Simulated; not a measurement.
Born–Oppenheimer molecular dynamics of CH₃BN (6 atoms, charge 0, multiplicity 2). It starts from a relaxed structure.

Computed with an electronic-structure code, UKS PBE0-D4/STO-3G.

```
ensemble        : NVT, Nosé–Hoover chain
time step       : 0.5 fs
steps asked     : 400
set temperature : 1000 K
thermostat      : time constant 100 fs, chain length 3 (defaults)
seed            : 772725
```

Frames 0.5 fs apart, positions in Å.

Velocities at 25 fs (Å/ps):

```
C 6.59 -4.47 4.87
B -4.34 1.21 -7.17
N -3.11 4.34 -0.24
H 5.57 -0.54 -9.23
H -22.61 -14.00 3.86
H 28.33 -5.48 27.62
```

```xyz
6
Properties=species:S:1:pos:R:3 time_fs=25 energy_less_start_eV=0.282 T=469
C -0.273 0.360 -0.157
B 0.624 -0.786 0.251
N 1.318 -1.506 1.055
H -0.917 0.587 0.729
H 0.151 1.316 -0.518
H -0.868 0.062 -1.037
6
Properties=species:S:1:pos:R:3 time_fs=25.5 energy_less_start_eV=0.296 T=442
C -0.270 0.358 -0.155
B 0.622 -0.785 0.247
N 1.316 -1.504 1.055
H -0.915 0.587 0.723
H 0.141 1.309 -0.516
H -0.854 0.059 -1.022
6
Properties=species:S:1:pos:R:3 time_fs=26 energy_less_start_eV=0.320 T=398
C -0.267 0.356 -0.152
B 0.620 -0.784 0.243
N 1.315 -1.502 1.055
H -0.912 0.586 0.716
H 0.132 1.301 -0.512
H -0.843 0.055 -1.008
6
Properties=species:S:1:pos:R:3 time_fs=26.5 energy_less_start_eV=0.349 T=343
C -0.264 0.354 -0.150
B 0.617 -0.783 0.239
N 1.314 -1.500 1.055
H -0.910 0.585 0.707
H 0.126 1.294 -0.507
H -0.835 0.050 -0.995
6
Properties=species:S:1:pos:R:3 time_fs=27 energy_less_start_eV=0.375 T=295
C -0.262 0.352 -0.148
B 0.615 -0.781 0.235
N 1.313 -1.499 1.056
H -0.909 0.584 0.698
H 0.123 1.288 -0.502
H -0.831 0.042 -0.984
6
Properties=species:S:1:pos:R:3 time_fs=27.5 energy_less_start_eV=0.390 T=265
C -0.259 0.351 -0.145
B 0.613 -0.780 0.232
N 1.313 -1.498 1.056
H -0.910 0.583 0.689
H 0.123 1.284 -0.496
H -0.831 0.033 -0.976
6
Properties=species:S:1:pos:R:3 time_fs=28 energy_less_start_eV=0.392 T=262
C -0.257 0.350 -0.143
B 0.612 -0.779 0.228
N 1.312 -1.497 1.057
H -0.912 0.582 0.681
H 0.126 1.283 -0.491
H -0.836 0.022 -0.970
6
Properties=species:S:1:pos:R:3 time_fs=28.5 energy_less_start_eV=0.382 T=282
C -0.254 0.349 -0.141
B 0.610 -0.777 0.224
N 1.312 -1.496 1.058
H -0.916 0.581 0.674
H 0.133 1.284 -0.486
H -0.844 0.010 -0.968
6
Properties=species:S:1:pos:R:3 time_fs=29 energy_less_start_eV=0.366 T=310
C -0.253 0.348 -0.139
B 0.609 -0.776 0.221
N 1.311 -1.496 1.059
H -0.922 0.580 0.669
H 0.142 1.287 -0.481
H -0.855 -0.003 -0.968
6
Properties=species:S:1:pos:R:3 time_fs=29.5 energy_less_start_eV=0.354 T=333
C -0.251 0.348 -0.137
B 0.608 -0.775 0.218
N 1.311 -1.496 1.060
H -0.930 0.579 0.666
H 0.154 1.291 -0.477
H -0.868 -0.017 -0.968
6
Properties=species:S:1:pos:R:3 time_fs=30 energy_less_start_eV=0.351 T=340
C -0.250 0.348 -0.136
B 0.608 -0.775 0.215
N 1.311 -1.495 1.060
H -0.940 0.578 0.664
H 0.168 1.297 -0.473
H -0.882 -0.030 -0.970
6
Properties=species:S:1:pos:R:3 time_fs=30.5 energy_less_start_eV=0.358 T=327
C -0.249 0.348 -0.135
B 0.608 -0.774 0.213
N 1.311 -1.495 1.061
H -0.950 0.578 0.665
H 0.183 1.302 -0.469
H -0.896 -0.042 -0.971
```

Of the whole run (200 fs, mean temperature of the second half 881 K): The conserved energy stayed within 0.83 meV per atom of its start (net change 0.42 meV per atom), so the integration is sound. The mean temperature of the second half is 12 % below the set value. A run of 0.2 ps of so small a system gives no equilibrium averages. Limits of this set-up: minimal basis.

The run took 16 min on 1 thread of Arm Neoverse N1, on a shared host, peak memory 0.089 GiB.
